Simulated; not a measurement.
This geometry of C2H7FN2 (12 atoms, charge 0, multiplicity 1) is a first-order saddle point.

Theory: RKS r2SCANh/6-31G.

```xyz
12
Properties=species:S:1:pos:R:3
N -1.395 -0.678 0.522
C 0.060 -0.704 0.679
C 0.749 0.464 -0.013
N 0.653 0.392 -1.406
F 0.094 1.686 0.526
H -1.729 -0.039 -0.188
H -1.896 -0.530 1.385
H 0.485 -1.629 0.268
H 0.311 -0.671 1.742
H 1.789 0.578 0.298
H 1.130 1.084 -1.958
H -0.172 -0.007 -1.822
```

(1) Which two structures does it join? (They come from a converged band through this point; their orientation in space is the band's.)

(2) How far does it lie above each of them?

Answers

(1) No bond is made or broken. The height of N1 over the plane of its neighbours goes from -0.28 to 0.28 Å. The two ends are copies of one structure, up to a mirror image or an exchange of like atoms.

Initial state:

```xyz
12
Properties=species:S:1:pos:R:3
N -1.334 -0.550 0.333
C 0.062 -0.568 0.755
C 0.810 0.475 -0.055
N 0.627 0.292 -1.418
F 0.214 1.773 0.433
H -1.790 0.330 0.538
H -1.882 -1.355 0.598
H 0.484 -1.554 0.540
H 0.218 -0.350 1.822
H 1.861 0.568 0.221
H 1.109 0.897 -2.060
H -0.302 -0.014 -1.674
```

Final state:

```xyz
12
Properties=species:S:1:pos:R:3
N -1.333 -0.549 0.333
C 0.062 -0.568 0.756
C 0.810 0.475 -0.055
N 0.626 0.292 -1.417
F 0.215 1.773 0.433
H -1.881 -1.355 0.597
H -1.789 0.331 0.536
H 0.484 -1.554 0.541
H 0.217 -0.349 1.823
H 1.861 0.567 0.220
H 1.107 0.898 -2.060
H -0.303 -0.015 -1.673
```

(2) 0.34 eV above the first and 0.34 eV above the second. This is the barrier of this one path; another mechanism may lie lower. Limits of this set-up: no polarisation functions.

The run took 6.1 min on 1 thread of Arm Neoverse V2 (shared host), peak memory 0.15 GiB.
